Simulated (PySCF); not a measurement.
Relative stability

The two ends of one reaction step of C2H4OS, singlet (PBE0-D4/def2-TZVP).

A:

```
8
angstrom
H -1.2541 -0.1646 -1.2640
C -0.4446 -0.4221 -0.5827
C -0.0791 0.7952 0.2190
S 1.2349 0.6053 1.4205
O -0.6068 1.8628 0.1016
H -0.7612 -1.2299 0.0804
H 0.4197 -0.7730 -1.1505
H 1.4891 -0.6920 1.1868
```

B:

```xyz
8
angstrom
H -0.8773 1.2011 -1.4093
C 0.0403 -0.8442 -0.4586
C -0.0660 0.3663 0.0857
S 0.4445 0.8452 1.6986
O -0.5953 1.4515 -0.5235
H 0.4737 -1.6727 0.0803
H -0.3117 -1.0246 -1.4679
H 0.9034 -0.3656 2.0444
```

Program: PySCF 2.14 with density fitting (its default auxiliary sets; JK sets also for MP2 and CCSD(T)). Basis: def2-TZVPP. Cores are frozen in the correlated methods. B3LYP uses VWN-RPA correlation.

Task: Which structure is lower at CCSD(T), and by how much? (Judge from chemistry; the value comes from the calculation.)

Result: Computed: A, by 0.855 eV (electronic energy, against the other). By their contacts, A is C₂H₄OS ([CH3][C]([O])[SH]) and B is C₂H₄OS (C=C(O)S).

All methods give the same order:

```json
{"method": "SPW92", "E(B) − E(A) (eV)": "0.791"}
{"method": "PBE-D4", "E(B) − E(A) (eV)": "0.921"}
{"method": "r2SCAN-D4", "E(B) − E(A) (eV)": "0.922"}
{"method": "PBE0-D4", "E(B) − E(A) (eV)": "0.869"}
{"method": "B3LYP-D4", "E(B) − E(A) (eV)": "0.889"}
{"method": "BHLYP-D4", "E(B) − E(A) (eV)": "0.849"}
{"method": "wB97M-V", "E(B) − E(A) (eV)": "0.843"}
{"method": "HF", "E(B) − E(A) (eV)": "0.896"}
{"method": "MP2", "E(B) − E(A) (eV)": "0.860"}
{"method": "CCSD", "E(B) − E(A) (eV)": "0.840"}
{"method": "CCSD(T)", "E(B) − E(A) (eV)": "0.855"}
```

The T1 diagnostic stays at or below 0.016.

Labels in which every atom is bracketed show which atoms are joined, not bond orders.

For scale, one of the runs: CCSD(T)/def2-TZVPP, 191 basis functions, launched by `OMP_NUM_THREADS=4 python run.py`. The run took 8.2 min on 4 CPU threads of an Intel Xeon (shared host), with 2.2 GiB of host memory at its peak.
